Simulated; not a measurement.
Reactions of C3H3F3, SMILES `FC1C(F)C1F`.

Calculated with an electronic-structure code (gas phase, PBE0-D4/def2-TZVP geometries, no zero-point term in ΔE). CCSD(T)/CBS adds triple-zeta CCSD(T) − MP2 to the extrapolated MP2 energy (def2 sets, frozen cores). This one scheme is used for every species, atoms too. Double bonds are as drawn, so ΔE can hold a change between cis and trans. Functionals use def2-TZVPP. B3LYP here is the variant with VWN-RPA as its local correlation; programs differ in this. No spin–orbit coupling; open shells (•) take unrestricted orbitals. Spin–orbit coupling would lower the free atoms: a little for C, F. One conformer a species, not always the lowest.

| reaction | CCSD/CBS(def2) (eV) | ωB97M-V (eV) | CCSD(T)/def2-SVP (eV) | B3LYP-D4 (eV) | CCSD(T)/CBS(def2) (eV) |
| --- | --- | --- | --- | --- | --- |
| `F[C@H]1[C@H](F)[C@H]1F` → `C=CC(F)(F)F` | -1.66 | -1.59 | -1.77 | -1.62 | -1.69 |
| `F[C@H]1[C@H](F)[C@H]1F` → `CC(F)=C(F)F` | -0.80 | -0.78 | -0.83 | -0.90 | -0.83 |
| `F[C@H]1[C@H](F)[C@H]1F` → `F/C=C/C(F)F` | -1.09 | -1.02 | -1.08 | -1.12 | -1.11 |
| `F[C@H]1[C@H](F)[C@H]1F` → `FCC=C(F)F` | -0.93 | -0.89 | -0.91 | -1.00 | -0.95 |
| `F[C@H]1[C@H](F)[C@H]1F` → `FC1CC1(F)F` | -0.39 | -0.41 | -0.45 | -0.37 | -0.40 |
| `F[C@H]1[C@H](F)[C@H]1F` + H₂ → `F[C@H]1C[C@@H]1F` + H–F | -1.42 | -1.26 | -1.20 | -1.24 | -1.40 |
| `F[C@H]1[C@H](F)[C@H]1F` → `C=C(F)C(F)F` | -1.09 | -1.02 | -1.08 | -1.11 | -1.11 |
| `F[C@H]1[C@H](F)[C@H]1F` → 3 C• + 3 F• + 3 H• | 36.72 | 37.76 | 35.79 | 37.43 | 37.46 |
| `F[C@H]1[C@H](F)[C@H]1F` → `F/C=C(\F)CF` | -0.58 | -0.50 | -0.51 | -0.65 | -0.60 |

Largest T1 diagnostic: 0.012, for `F/C=C/C(F)F`.

Wall-clock times of runs on species here (2 to 9 atoms): PBE0-D4/def2-TZVPP single point (11 runs), 0.05 to 3.3 s each on 2 to 4 threads; CCSD(T)/def2-TZVPP single point (11 runs), 0.1 s to 3.1 min each on 2 to 4 threads, plus one NVIDIA H100 GPU for one of the runs. They ran on various AMD EPYC, Arm Neoverse and Intel Xeon processors (where recorded). Some hosts and some GPUs were shared, so the times are rough. The program was a development build.
